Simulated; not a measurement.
Program: an electronic-structure code.

The input (input.yaml):

```yaml
crystal:
  periodic: [false, false, false]
  atoms:
    - { symbol: B, position_ang: [0.121764, -0.085606, 0.314778] }
    - { symbol: H, position_ang: [-0.104092, -0.271337, 1.47056] }
    - { symbol: C, position_ang: [1.608899, 0.067183, -0.125271] }
    - { symbol: H, position_ang: [2.056825, -0.929921, -0.108089] }
    - { symbol: H, position_ang: [1.752063, 0.459977, -1.126154] }
    - { symbol: H, position_ang: [2.199714, 0.652206, 0.573486] }
    - { symbol: C, position_ang: [-1.0895, -0.012934, -0.66327] }
    - { symbol: H, position_ang: [-1.8398, -0.771084, -0.457446] }
    - { symbol: H, position_ang: [-1.597492, 0.938723, -0.48816] }
    - { symbol: H, position_ang: [-0.83198, -0.047305, -1.716235] }
basis:
  gaussian: { orbitals: def2-mTZVP }
hamiltonian:
  xc: { name: BHLYP }
neb:
  order_check: false
  images: 0
  f_tol: 0.05
  max_iterations: 8
  climbing: false
  final_atoms:
    - { symbol: B, position_ang: [-1.98354149, -0.1268433, 0.78260076] }
    - { symbol: H, position_ang: [1.65018513, 0.17047723, 1.06563438] }
    - { symbol: C, position_ang: [2.29105521, 0.09523896, 0.19655489] }
    - { symbol: H, position_ang: [2.17039916, -0.87880229, -0.25988242] }
    - { symbol: H, position_ang: [2.02898036, 0.86564726, -0.5168917] }
    - { symbol: H, position_ang: [3.32248297, 0.2237579, 0.4983711] }
    - { symbol: C, position_ang: [-1.83019572, -0.09370459, -0.73730577] }
    - { symbol: H, position_ang: [-2.42506237, -0.88021101, -1.20076057] }
    - { symbol: H, position_ang: [-2.16003685, 0.86523216, -1.1360629] }
    - { symbol: H, position_ang: [-0.7878654, -0.24089032, -1.01805877] }
  initial_path:
    images:
      - { positions_ang: [[0.121764, -0.085606, 0.314778], [-0.104092, -0.271337, 1.47056], [1.608899, 0.067183, -0.125271], [2.056825, -0.929921, -0.108089], [1.752063, 0.459977, -1.126154], [2.199714, 0.652206, 0.573486], [-1.0895, -0.012934, -0.66327], [-1.8398, -0.771084, -0.457446], [-1.597492, 0.938723, -0.48816], [-0.83198, -0.047305, -1.716235]] }
      - { positions_ang: [[0.06056237, -0.04024167, 0.1570468], [0.27563157, -0.12522362, 1.3476516], [1.69879601, 0.03229946, 0.03482672], [2.08456707, -0.99163985, -0.03276962], [1.70502498, 0.47518711, -0.95853779], [2.37975756, 0.59627682, 0.67683406], [-1.2367458, -0.00618535, -0.73391093], [-1.8951302, -0.84690602, -0.5097212], [-1.79058927, 0.91371036, -0.50163024], [-1.00547328, -0.00737524, -1.80559039]] }
      - { positions_ang: [[-0.00063926, 0.00512265, -0.0006844], [0.65535513, 0.02088975, 1.2247432], [1.78869303, -0.00258408, 0.19492443], [2.11230913, -1.0533587, 0.04254977], [1.65798696, 0.49039722, -0.79092158], [2.55980112, 0.54034765, 0.78018211], [-1.3839916, 0.00056329, -0.80455186], [-1.9504604, -0.92272803, -0.5619964], [-1.98368653, 0.88869773, -0.51510048], [-1.17896657, 0.03255452, -1.89494579]] }
      - { positions_ang: [[-0.99209038, -0.06086032, 0.39095818], [1.15277013, 0.09568349, 1.14518879], [2.03987412, 0.04632744, 0.19573966], [2.14135414, -0.9660805, -0.10866632], [1.84348366, 0.67802224, -0.65390664], [2.94114204, 0.38205278, 0.63927661], [-1.60709366, -0.04657065, -0.77092882], [-2.18776139, -0.90146952, -0.88137849], [-2.07186169, 0.87696494, -0.82558169], [-0.98341598, -0.1041679, -1.45650228]] }
      - { positions_ang: [[-1.98354149, -0.1268433, 0.78260076], [1.65018513, 0.17047723, 1.06563438], [2.29105521, 0.09523896, 0.19655489], [2.17039916, -0.87880229, -0.25988242], [2.02898036, 0.86564726, -0.5168917], [3.32248297, 0.2237579, 0.4983711], [-1.83019572, -0.09370459, -0.73730577], [-2.42506237, -0.88021101, -1.20076057], [-2.16003685, 0.86523216, -1.1360629], [-0.7878654, -0.24089032, -1.01805877]] }
```

Command:

```bash
$ dft run input.yaml --threads 1 --pin off --max-ram 2048MiB --backend cpu --events-out ev --progress --plain --runs-dir out
```

What happens when this is run?

The input was rejected before any iteration.

```
Error: 2 input errors — fix all and re-run
  1. invalid value for `neb.images`: must be ≥ 1; got 0
  2. invalid value for `neb.initial_path`: its number of entries is 5 where neb.images is 0 — a listed band holds both endpoints and every movable image in path order, neb.images + 2 = 2 entries, and is never re-spaced: set neb.images to 3, or list 2 entries
```

Cost: the BHLYP/def2-mTZVP path search behind this (10 atoms in its input) lasted 0.02 s of wall time on one thread of Arm Neoverse V2. The host was shared with other jobs. The program was a development build.
